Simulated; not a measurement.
Input for the program: U-CCSD(T)/cc-pV(D+d)Z on ClF, a point of a bond scan (R = 1.313 Å). Files ending in .json are basis or fitting sets from the Basis Set Exchange.

Input:
```yaml
crystal:
  periodic: [false, false, false]
  atoms:
    - {symbol: Cl, position_ang: [-0.00000000, -0.00000000, -0.56801217]}
    - {symbol: F, position_ang: [0.00000000, 0.00000000, 0.74472708]}
basis:
  gaussian:
    orbitals: cc-pV_D+d_Z.json
correlation: {method: ccsd_t, electrons: outside_noble_gas}
scf: {omitted_lower_state_checks: [cluster_reference]}
magnetization: {spin_polarized: true, initial_magnetization: 0}
```

### Question
What total energy does the run end on?

### Answer
-559.0768 hartree (reference determinant -558.7429, T1 diagnostic 0.008).
